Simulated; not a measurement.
Input file:

```yaml
crystal:
  periodic: [false, false, false]
  atoms:
    - {symbol: C, position_ang: [0.000000, -1.134324, -0.058627]}
    - {symbol: Si, position_ang: [0.000000, 0.227422, 1.155842]}
    - {symbol: Si, position_ang: [0.000000, 0.257669, -1.130771]}
basis:
  gaussian: {orbitals: cc-pVTZ}
magnetization: {spin_polarized: true, initial_magnetization: 4}
correlation: {method: ccsd_t, electrons: outside_noble_gas}
output: {forces: true}
```

```sh
$ dft run in.yaml --threads 2 --pin off --events-out ev --progress --plain --max-ram 16896MiB --backend cuda --devices 0, --max-vram 18GiB
```

(1) Roughly how long does this take on 2 threads of AMD EPYC 7R13 with a shared H100 80 GB, shared host, and how much host memory?

```
601 factors; integrals over basis functions are off by at most 1.2e-3 eV
mean field evaluation 1: about -16745.6014 eV, gradient 1.9e1 eV
mean field evaluation 2: about -16745.6150 eV, gradient 1.9e1 eV
mean field evaluation 4: about -16748.2591 eV, gradient 3.1e0 eV
mean field evaluation 8: about -16748.9904 eV, gradient 6.0e-1 eV
mean field evaluation 16: about -16749.0295 eV, gradient 7.2e-6 eV
mean field evaluation 32: about -16749.0281 eV, gradient 1.2e-1 eV
mean field evaluation 64: about -16745.6012 eV, gradient 1.3e1 eV
mean field evaluation 96: about -16748.7563 eV, gradient 5.6e-1 eV
mean field evaluation 128: about -16748.7985 eV, gradient 8.7e-2 eV
mean field evaluation 160: about -16747.5357 eV, gradient 3.1e0 eV
...
mean field evaluation 672: about -16745.9034 eV, gradient 7.2e0 eV
mean field evaluation 704: about -16747.3778 eV, gradient 8.0e-4 eV
mean field evaluation 736: about -16748.7045 eV, gradient 3.7e-1 eV
mean field evaluation 768: about -16747.9956 eV, gradient 1.8e0 eV
mean field evaluation 800: about -16748.7067 eV, gradient 2.7e-1 eV
mean field evaluation 832: about -16748.1534 eV, gradient 2.2e-4 eV
mean field -16749.02954213 eV, -615.5154827735 hartree, gradient 2.8e-6 eV, S^2 6.312025; 22 other end points of the search recorded, 0 dependent functions left out
determinant -16749.02954213 eV, -615.5154827735 hartree, with singles and doubles -16757.57281110 eV, -615.8294421169 hartree
determinant -16748.79877151 eV, -615.5070021094 hartree, with singles and doubles -16757.19141967 eV, -615.8154262406 hartree
determinant -16748.74535930 eV, -615.5050392471 hartree, with singles and doubles -16757.56960365 eV, -615.8293242456 hartree
determinant -16748.74301433 eV, -615.5049530709 hartree, with singles and doubles -16757.29415917 eV, -615.8192018476 hartree
determinant -16748.70344913 eV, -615.5034990766 hartree, with singles and doubles -16757.63904752 eV, -615.8318762605 hartree
determinant -16748.66051114 eV, -615.5019211344 hartree, with singles and doubles -16757.05592228 eV, -615.8104468033 hartree
determinant -16748.62173055 eV, -615.5004959743 hartree, with singles and doubles -16756.99125801 eV, -615.8080704352 hartree
determinant -16748.31935715 eV, -615.4893839566 hartree, with singles and doubles -16757.27302181 eV, -615.8184250638 hartree
determinant -16748.15339090 eV, -615.4832848096 hartree, with singles and doubles -16756.74105041 eV, -615.7988754757 hartree
determinant -16748.13821327 eV, -615.4827270417 hartree, with singles and doubles -16756.43942873 eV, -615.7877910831 hartree
determinant -16747.37782216 eV, -615.4547831841 hartree, with singles and doubles -16755.35769634 eV, -615.7480381513 hartree
determinant -16747.26678791 eV, -615.4507027507 hartree, with singles and doubles -16755.90952600 eV, -615.7683175171 hartree
determinant -16749.02954213 eV, -615.5154827735 hartree, with singles and doubles -16757.56525947 eV, -615.8291645998 hartree
determinant -16748.79877151 eV, -615.5070021094 hartree, with singles and doubles -16757.28671809 eV, -615.8189283931 hartree
determinant -16748.74535930 eV, -615.5050392471 hartree, with singles and doubles -16757.53888635 eV, -615.8281954056 hartree
determinant -16748.74301433 eV, -615.5049530709 hartree, with singles and doubles -16757.32147749 eV, -615.8202057773 hartree
determinant -16748.70344913 eV, -615.5034990766 hartree, with singles and doubles -16757.56604324 eV, -615.8291934027 hartree
determinant -16748.31935715 eV, -615.4893839566 hartree, with singles and doubles -16757.16186280 eV, -615.8143400457 hartree
11 core orbitals not correlated: weight in the atoms' cores, before any rotation towards them, 1.000 or more for the frozen orbitals, at most 0.000 for the correlated occupied ones
reference -16748.70344913 eV, -615.5034990766 hartree; 8, 4 occupied and 79, 83 virtual orbitals, 601 factors
second order -8.18040067 eV of doubles, -0.00000000 eV of singles
cycle   1  -8.86259990 eV  change   -5.8e-6 eV  update   4.8e-6
cycle   2  -8.86259651 eV  change    3.4e-6 eV  update   2.9e-6
cycle   3  -8.86259778 eV  change   -1.3e-6 eV  update   2.0e-6
cycle   4  -8.86259717 eV  change    6.1e-7 eV  update   8.5e-7
perturbative correction -0.71596167 eV, -0.0263111061 hartree
the calculation of the forces begins
Total energy: -16758.28200797 eV, -615.8555046215 hartree
Atom 0 at     0.000000    -1.134324    -0.058627 Å, force    -0.000000    -1.876894    -0.642029 eV/Å
Atom 1 at     0.000000     0.227422     1.155842 Å, force     0.000000     1.242769     2.124886 eV/Å
Atom 2 at     0.000000     0.257669    -1.130771 Å, force    -0.000000     0.634125    -1.482857 eV/Å
Dipole moment:    -0.000000     0.214769    -0.159902 e Å
```

Forces (eV/Å):
```
C    0.000 -1.877 -0.642
Si   0.000  1.243  2.125
Si   0.000  0.634 -1.483
```

Results:

(1) 48 s wall and 0.97 GiB.
